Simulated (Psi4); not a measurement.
# OMP2/def2-SVPD (density fitting for correlation) run of B2H4Cl− (SMILES B[BH2-]Cl)

What is the vertical singlet–triplet gap of B2H4Cl− at OMP2/def2-SVPD (density fitting for correlation)? 

The calculation is run with Psi4 1.11.

1 further run of the same task is left out (set aside as unsound or not needed).

## 1. The molecule

B2H4Cl−: 7 atoms, total charge -1, spin state singlet. SMILES: `B[BH2-]Cl`. The shape is that of a GFN2-xTB optimisation.

Bond lengths: B1–B2 1.668 Å, B2–Cl3 1.942 Å, B1–H4 1.187 Å, B1–H5 1.193 Å, B2–H6 1.214 Å, B2–H7 1.214 Å. Angles: B1–B2–Cl3 113.1°, B1–B2–H6 113.6°, B1–B2–H7 113.5°, Cl3–B2–H6 103.6°, Cl3–B2–H7 103.7°, B2–B1–H4 127.5°, B2–B1–H5 119.9°, H6–B2–H7 108.4°, H4–B1–H5 112.6°.

## 2. A single-point energy at OMP2/def2-SVPD (density fitting for correlation)

The input, b2clh4.py:

```python
import psi4

psi4.set_memory(1600000000)
psi4.set_num_threads(1)
psi4.set_output_file('b2clh4.out', False)

mol = psi4.geometry("""
-1 1
B
B 1 1.668313
Cl 2 1.941513 1 113.14972
H 1 1.187224 2 127.52847 3 -0.2516
H 1 1.192722 4 112.58493 2 179.90544
H 2 1.214167 1 113.59192 4 -118.0773
H 2 1.214161 6 108.37113 1 127.11685
symmetry c1
no_reorient
no_com
""")

options = {'basis': 'def2-SVPD', 'puream': True, 'e_convergence': 1e-09, 'd_convergence': 1e-08, 'scf_type': 'pk', 'num_frozen_docc': 7}
psi4.set_options(options)

energy_value = psi4.energy("omp2", molecule=mol)
print('E =', round(energy_value, 9))
```

Command:

```console
$ python b2clh4.py
```

b2clh4.out:

```text
[...]
  Running in c1 symmetry.
[...]
  Nuclear repulsion =   72.362750529677740
[...]
  Multiplicity = 1
[...]
  Nalpha       = 16
  Nbeta        = 16
[...]
    Number of basis functions: 99
[...]
   @RHF iter   1:  -510.96458554451192   -8.61276e-01   2.92548e-03 ADIIS/DIIS
[...]
   @RHF iter  11:  -511.04111607170904   -1.64846e-12   2.38649e-09 DIIS
[...]
    Orbital Energies [Eh]
    ---------------------
    Doubly Occupied:
       1A   -104.552043     2A    -10.312013     3A     -7.786461
       4A     -7.784964     5A     -7.784931     6A     -7.404725
       7A     -7.362192     8A     -0.841190     9A     -0.532795
      10A     -0.436754    11A     -0.317654    12A     -0.288396
      13A     -0.261572    14A     -0.247600    15A     -0.194290
      16A     -0.179330
[...]
  @RHF Final Energy:  -511.04111607170904
   => Energetics <=
    Nuclear Repulsion Energy =             72.3627505296777400
    One-Electron Energy =                -854.2339165456847923
    Two-Electron Energy =                 270.8300499442979685
    Total Energy =                       -511.0411160717090411
[...]
 Multipole Moments:
 ------------------------------------------------------------------------------------
     Multipole            Electronic (a.u.)      Nuclear  (a.u.)        Total (a.u.)
 ------------------------------------------------------------------------------------
 L = 1.  Multiply by 2.5417464519 to convert [e a0] to [Debye]
 Dipole X            :         -0.0026561            0.0023286           -0.0003275
 Dipole Y            :         -4.0999695            3.6256571           -0.4743124
 Dipole Z            :          2.5035933           -2.6315658           -0.1279725
 Magnitude           :                                                    0.4912732
[...]
	Warning: cc_lambda option is changed to TRUE
	For this residual convergence, default PCG convergence is:     1.00e-07
[...]
	DF-MP2 Total Energy (a.u.)         :  -511.39483416855495
[...]
	DF-MP2 Total Energy (a.u.)         :  -511.39839531256945
[...]
	DF-OMP2 Total Energy (a.u.)        :  -511.39839531257155
[...]
```

Standard output:

```text
E = -511.398395313
```

Wall time 14 s (1 thread of Intel Xeon Platinum 8488C (Sapphire Rapids), shared host); peak memory 0.37 GiB.

## 3. The triplet, same level

The input, calc.dat:

```
memory 1600 mb

molecule {
  -1 3
  B     -1.57327259    -0.19405598    -1.08664921
  B      1.02336229     0.39771176     0.60051717
  Cl     2.14744697    -2.48241983     2.57594237
  H     -2.72817871    -2.11475471    -1.18926134
  H     -2.46418397     1.42190553    -2.38090374
  H      0.74428753     2.05205360     2.16568283
  H      2.85055737     0.91955963    -0.68534697
  units bohr
  symmetry c1
  no_reorient
  no_com
}

set basis def2-SVPD
set reference uhf
set puream true
set e_convergence 1e-09
set d_convergence 1e-08
set scf_type pk
set num_frozen_docc 7
set maxiter 200

energy('omp2')
```

Command:

```console
$ psi4 -n 1 calc.dat calc.out
```

calc.out:

```text
[...]
  Running in c1 symmetry.
[...]
  Nuclear repulsion =   72.362751442691305
[...]
  Multiplicity = 3
[...]
  Nalpha       = 17
  Nbeta        = 15
[...]
    Number of basis functions: 99
[...]
   @UHF iter   1:  -510.80401226167106   -7.00703e-01   3.20542e-03 ADIIS/DIIS
[...]
   @UHF iter  16:  -510.92685042635452   -1.61435e-11   6.58185e-09 DIIS
[...]
   @S^2 Observed:                2.015531032E+00
[...]
    Orbital Energies [Eh]
    ---------------------
    Alpha Occupied:
       1A   -104.592898     2A    -10.352301     3A     -7.827209
       4A     -7.825664     5A     -7.824763     6A     -7.460719
       7A     -7.395564     8A     -0.882896     9A     -0.614296
      10A     -0.465560    11A     -0.345791    12A     -0.341290
      13A     -0.314917    14A     -0.264421    15A     -0.244126
      16A     -0.239057    17A     -0.065048
    Alpha Virtual:
      18A      0.210581    19A      0.226804    20A      0.247472
      21A      0.267201    22A      0.279724    23A      0.309195
      24A      0.325524    25A      0.348657    26A      0.351417
[...]
  @UHF Final Energy:  -510.92685042635452
   => Energetics <=
    Nuclear Repulsion Energy =             72.3627514426913052
    One-Electron Energy =                -853.1428179172957016
    Two-Electron Energy =                 269.8532160482498625
    Total Energy =                       -510.9268504263545196
  UHF NO Occupations:
  HONO-2 :   15  A 1.9967260
  HONO-1 :   16  A 1.0000000
[...]
 Multipole Moments:
 ------------------------------------------------------------------------------------
     Multipole            Electronic (a.u.)      Nuclear  (a.u.)        Total (a.u.)
 ------------------------------------------------------------------------------------
 L = 1.  Multiply by 2.5417464519 to convert [e a0] to [Debye]
 Dipole X            :        -32.3034051           32.1595292           -0.1438759
 Dipole Y            :         39.8071707          -38.9040942            0.9030766
 Dipole Z            :        -39.7374103           39.2705309           -0.4668795
 Magnitude           :                                                    1.0267541
[...]
	Warning: cc_lambda option is changed to TRUE
	For this residual convergence, default PCG convergence is:     1.00e-07
[...]
	DF-SCS-MP2 Total Energy (a.u.)     :  -511.26919081122384
	DF-SOS-MP2 Total Energy (a.u.)     :  -511.26875189116129
[...]
	DF-SCS-OMP2 Total Energy (a.u.)    :  -511.27451837103825
	DF-SOS-OMP2 Total Energy (a.u.)    :  -511.24631913627553
	DF-SCS(N)-OMP2 Total Energy (a.u.) :  -511.06817534586247
[...]
	DF-OMP2 Total Energy (a.u.)        :  -511.27641088213096
[...]
```

Wall time 32 s (1 thread of Intel Xeon Platinum 8488C (Sapphire Rapids), shared host); peak memory 0.37 GiB.

## 4. What came out

Level: OMP2/def2-SVPD (density fitting for correlation), 7 core orbitals frozen.

| quantity | value |
| --- | --- |
| singlet: total energy | -511.39840 Eh |
| singlet: HOMO energy (Hartree–Fock orbitals) | -4.88 eV |
| singlet: LUMO energy (Hartree–Fock orbitals) | 5.65 eV |
| singlet: HOMO–LUMO gap (to an unbound level, set by the basis) | 10.53 eV |
| singlet: correlation energy (7 core orbitals frozen) | -357.3 mEh |
| triplet: total energy | -511.27641 Eh |
| triplet: HOMO energy (Hartree–Fock orbitals) (highest over α and β) | -1.77 eV |
| triplet: LUMO energy (Hartree–Fock orbitals) (lowest over α and β) | 4.68 eV |
| triplet: correlation energy (7 core orbitals frozen) | -349.6 mEh |
| triplet: ⟨S²⟩ of the reference determinant | 2.016 |
| vertical energy of the triplet above the singlet | 3.319 eV |

In words: At this shape the triplet lies 3.32 eV (320 kJ/mol) above the singlet.
